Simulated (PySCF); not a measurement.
Record of a relaxation.

Species: C₃H₃ClO₂.
Numbering: `[CH3:1][O:2][C:3]([Cl:4])=[C:5]=[O:6]` (hydrogens: H7, H8, H9 on C1)

Computed by this run: PySCF 2.14.0, PBE0-D3(BJ)/def2-SVP geometry optimisation, gas phase; density fitting, grid level 1; the optimiser is geomeTRIC in internal coordinates, started from a GFN2-xTB structure. The frame can shift and turn from step to step; on so coarse a grid that alone can change the energy by a few meV, and forces under 0.02 eV/Å are noise.

Step 0: E = -19752.9554 eV, largest atomic force 2.064 eV/Å
```
atom  x, y, z in Å  |  force x, y, z in eV/Å
C1     -1.399   -0.129    0.059    0.417   0.072  -0.331
O2     -0.330    0.123   -0.851    0.439  -0.109   0.144
C3      0.872    0.330   -0.285   -1.514   1.330   0.447
Cl4     1.124    1.821    0.657   -0.101  -0.289  -0.274
C5      1.895   -0.477   -0.212    0.979  -0.667  -0.240
O6      2.885   -1.088   -0.212    0.058  -0.269   0.047
H7     -2.291   -0.222   -0.555   -0.320  -0.044  -0.133
H8     -1.514    0.703    0.758   -0.015   0.225   0.185
H9     -1.228   -1.055    0.615    0.056  -0.249   0.155
```

Step 1: E = -19753.0235 eV, largest atomic force 0.151 eV/Å
```
atom  x, y, z in Å  |  force x, y, z in eV/Å
C1     -1.358   -0.169    0.027    0.026   0.009  -0.003
O2     -0.268    0.124   -0.833    0.034   0.028   0.058
C3      0.876    0.424   -0.188   -0.042  -0.109  -0.095
Cl4     1.021    1.953    0.623    0.079   0.047   0.041
C5      1.899   -0.422   -0.172   -0.035  -0.060  -0.003
O6      2.788   -1.175   -0.202   -0.045   0.108   0.026
H7     -2.240   -0.307   -0.610   -0.003  -0.011  -0.015
H8     -1.536    0.667    0.724   -0.009  -0.020  -0.009
H9     -1.168   -1.089    0.605   -0.004   0.008   0.000
```

Step 2: E = -19753.0245 eV, largest atomic force 0.160 eV/Å
```
atom  x, y, z in Å  |  force x, y, z in eV/Å
C1     -1.361   -0.171    0.025    0.005  -0.001  -0.011
O2     -0.272    0.138   -0.830   -0.008   0.140   0.069
C3      0.874    0.434   -0.186    0.018  -0.138  -0.079
Cl4     1.074    1.964    0.618   -0.051   0.013  -0.005
C5      1.884   -0.425   -0.168    0.042  -0.044   0.004
O6      2.770   -1.180   -0.191   -0.003   0.027   0.020
H7     -2.238   -0.317   -0.618   -0.002  -0.006   0.000
H8     -1.553    0.656    0.727   -0.003   0.004  -0.002
H9     -1.163   -1.093    0.597    0.001   0.004   0.004
```

Step 3: E = -19753.0264 eV, largest atomic force 0.078 eV/Å
```
atom  x, y, z in Å  |  force x, y, z in eV/Å
C1     -1.361   -0.166    0.024   -0.002  -0.018  -0.013
O2     -0.274    0.148   -0.831    0.012   0.047   0.017
C3      0.876    0.428   -0.192   -0.057  -0.035  -0.041
Cl4     1.073    1.958    0.615    0.006  -0.001   0.011
C5      1.883   -0.434   -0.167    0.003   0.012   0.012
O6      2.772   -1.185   -0.180    0.033  -0.024   0.005
H7     -2.239   -0.310   -0.618    0.003   0.000   0.004
H8     -1.554    0.657    0.731    0.002   0.017   0.000
H9     -1.161   -1.091    0.591    0.000   0.002   0.005
```

Step 4: E = -19753.0270 eV, largest atomic force 0.036 eV/Å
```
atom  x, y, z in Å  |  force x, y, z in eV/Å
C1     -1.362   -0.159    0.021   -0.010  -0.005   0.003
O2     -0.276    0.155   -0.834    0.015   0.007  -0.008
C3      0.877    0.422   -0.196   -0.032  -0.014  -0.009
Cl4     1.078    1.945    0.626    0.015   0.001   0.009
C5      1.882   -0.443   -0.167   -0.007   0.017   0.013
O6      2.772   -1.192   -0.174    0.018  -0.018  -0.006
H7     -2.240   -0.308   -0.620    0.003   0.003  -0.001
H8     -1.556    0.667    0.724   -0.003   0.005  -0.001
H9     -1.160   -1.080    0.593    0.002   0.004   0.001
```

Step 5: E = -19753.0274 eV, largest atomic force 0.024 eV/Å
```
atom  x, y, z in Å  |  force x, y, z in eV/Å
C1     -1.366   -0.148    0.018   -0.008   0.003   0.009
O2     -0.275    0.160   -0.834    0.006  -0.020  -0.012
C3      0.878    0.411   -0.193    0.010   0.010   0.011
Cl4     1.091    1.927    0.642    0.008  -0.002   0.007
C5      1.881   -0.456   -0.167   -0.008   0.010  -0.002
O6      2.773   -1.204   -0.175   -0.007  -0.009  -0.003
H7     -2.240   -0.305   -0.627    0.001   0.004  -0.005
H8     -1.565    0.684    0.712   -0.002  -0.001  -0.004
H9     -1.165   -1.064    0.599    0.000   0.004  -0.003
```

Step 6: E = -19753.0276 eV, largest atomic force 0.050 eV/Å
```
atom  x, y, z in Å  |  force x, y, z in eV/Å
C1     -1.369   -0.136    0.013    0.000   0.008   0.003
O2     -0.271    0.163   -0.834   -0.008  -0.021  -0.010
C3      0.881    0.401   -0.188    0.033   0.022   0.031
Cl4     1.105    1.907    0.662   -0.003  -0.005  -0.004
C5      1.881   -0.471   -0.166   -0.003  -0.008  -0.007
O6      2.771   -1.221   -0.178   -0.019   0.001  -0.003
H7     -2.238   -0.300   -0.637    0.000   0.004  -0.005
H8     -1.573    0.706    0.695    0.000  -0.003  -0.003
H9     -1.173   -1.044    0.607   -0.002   0.002  -0.003
```

Step 7: E = -19753.0278 eV, largest atomic force 0.070 eV/Å
```
atom  x, y, z in Å  |  force x, y, z in eV/Å
C1     -1.373   -0.117    0.006    0.011   0.010  -0.006
O2     -0.264    0.167   -0.832   -0.020  -0.018  -0.005
C3      0.887    0.387   -0.178    0.049   0.032   0.038
Cl4     1.125    1.884    0.687   -0.012  -0.010  -0.011
C5      1.878   -0.494   -0.162    0.003  -0.021  -0.015
O6      2.762   -1.252   -0.181   -0.024   0.008   0.004
H7     -2.234   -0.286   -0.653   -0.002   0.004  -0.003
H8     -1.582    0.734    0.674    0.001  -0.003   0.001
H9     -1.186   -1.018    0.614   -0.004  -0.001  -0.004
```

Step 8: E = -19753.0278 eV, largest atomic force 0.062 eV/Å
```
atom  x, y, z in Å  |  force x, y, z in eV/Å
C1     -1.376   -0.089   -0.006    0.020   0.008  -0.015
O2     -0.251    0.174   -0.831   -0.031  -0.007   0.001
C3      0.897    0.370   -0.164    0.042   0.031   0.034
Cl4     1.155    1.854    0.716   -0.017  -0.011  -0.016
C5      1.872   -0.528   -0.153    0.008  -0.029  -0.013
O6      2.740   -1.304   -0.176   -0.016   0.011   0.010
H7     -2.228   -0.258   -0.677   -0.003   0.003  -0.001
H8     -1.588    0.772    0.648    0.003  -0.001   0.004
H9     -1.207   -0.984    0.616   -0.007  -0.004  -0.004
```

Step 9: E = -19753.0279 eV, largest atomic force 0.025 eV/Å
```
atom  x, y, z in Å  |  force x, y, z in eV/Å
C1     -1.376   -0.070   -0.017    0.017   0.005  -0.015
O2     -0.241    0.179   -0.830   -0.020   0.000   0.004
C3      0.905    0.360   -0.153    0.015   0.017   0.011
Cl4     1.176    1.839    0.728   -0.011  -0.007  -0.010
C5      1.865   -0.555   -0.139    0.008  -0.021  -0.005
O6      2.717   -1.347   -0.161   -0.002   0.008   0.011
H7     -2.224   -0.227   -0.696   -0.003   0.003   0.001
H8     -1.583    0.793    0.636    0.003   0.001   0.005
H9     -1.225   -0.967    0.605   -0.006  -0.005  -0.003
```

**Question.** Summarise the path.

**Answer.** The energy falls by 1.67 kcal/mol from step 0 to step 9; nine tenths of that is first reached at step 1. It falls at every step. The largest force goes from 2.064 to 0.025 eV/Å. Among the bonds C3–Cl4 changes most, from 1.782 to 1.743 Å; the atoms move by 0.103 Å rms after alignment.

**Question.** Follow the three bonds and two angles with the largest change from start to end.

**Answer.** 
```tsv
step	E above end (kcal/mol)	largest force (eV/Å)	C3–Cl4 (Å)	C3=C5 (Å)	C1–H7 (Å)	O2–C3–C5 (°)	Cl4–C3–C5 (°)
0	1.67	2.064	1.782	1.305	1.087	129.0	112.1
1	0.10	0.151	1.737	1.327	1.097	121.2	119.4
2	0.08	0.160	1.740	1.326	1.097	120.8	118.4
3	0.03	0.078	1.741	1.326	1.097	121.6	118.5
4	0.02	0.036	1.742	1.326	1.097	122.0	118.2
5	0.01	0.024	1.743	1.326	1.097	122.4	117.8
6	0.01	0.050	1.744	1.326	1.097	122.6	117.6
7	0.00	0.070	1.745	1.326	1.097	122.5	117.5
8	0.00	0.062	1.744	1.326	1.097	122.3	117.6
9	0.00	0.025	1.743	1.326	1.097	122.0	117.9
```

What follows is the cost of the whole optimisation. On one thread, Arm Neoverse V2 (aarch64), no GPU, on a shared host, this took 33 s of wall time and 0.42 GiB of memory at its peak.
